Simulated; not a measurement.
Reaction (isomerisation): `CC1(C)CC1` → `C[C@H]1C[C@@H]1C`

Isolated molecules relaxed with PBE0-D4/def2-TZVP; ΔE leaves out vibrations. CCSD(T)/CBS adds triple-zeta CCSD(T) − MP2 to the extrapolated MP2 energy (def2 sets, frozen cores). DFT in def2-TZVPP. B3LYP here is the variant with VWN-RPA as its local correlation; programs differ in this.

```
             level  ΔE (kJ/mol)  difference from CCSD(T)/CBS
            PBE-D4          2.4                         -2.1
         r2SCAN-D4          3.4                         -1.1
           PBE0-D4          2.5                         -2.0
            B2PLYP          2.4                         -2.1
              PBE0          1.2                         -3.3
             B3LYP          0.2                         -4.3
SCS-MP2/def2-TZVPP          4.6                          0.1
   CCSD/def2-TZVPP          3.8                         -0.7
     HF/def2-QZVPP          0.1                         -4.4
      HF/CBS(def2)          0.1                         -4.4
       CCSD(T)/CBS          4.5                            0
```

Largest T1 diagnostic among the species: 0.008.

In def2-TZVPP, CCSD(T) changes the Hartree–Fock value by +4.3 kJ/mol (the triples alone add +0.7 kJ/mol) and MP2 changes it by +5.7 kJ/mol.

CCSD(T)/CBS has its own doubt, a few kJ/mol and more with outer-core shells, so smaller differences from it don't rank the levels.

Wall-clock times of runs on species here (15 atoms): PBE-D4/def2-TZVPP single point (2 runs), 3.2 to 5 s each; r2SCAN-D4/def2-TZVPP single point (2 runs), 6.5 to 9 s each; MP2/def2-QZVPP single point (2 runs), 35 to 56 s each; CCSD(T)/def2-TZVPP single point (2 runs), 13 to 20 min each. They ran on 4 threads of Arm Neoverse N1 or Arm Neoverse V1. The hosts were shared with other jobs. The program was a development build.
